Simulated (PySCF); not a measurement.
Isomers of C4H6. Isolated molecules, 0 K electronic values unless said otherwise. One relaxed conformer stands for each flexible species; it need not be the lowest. Strings in code marks are SMILES.

Level of theory: PBE-D3(BJ)/def2-TZVP // B3LYP-D3(BJ)/def2-TZVP in PySCF 2.14.0. All candidates: neutral, multiplicity 1. 

```yaml
LUMO: -0.95 eV
dipole_moment: 0.35 D
HOMO–LUMO gap: 5.13 eV
```

Problem. Identify which member has these values.
(A) `CC1C=C1`
(B) `C1=CCC1`
(C) `C=C=CC`
(D) `C=C1CC1`

Solution. A, `CC1C=C1`. The others give `C=C1CC1`: -0.87 eV, 0.46 D, 5.42 eV; `C1=CCC1`: -0.57 eV, 0.19 D, 5.48 eV; `C=C=CC`: -0.64 eV, 0.46 D, 5.42 eV
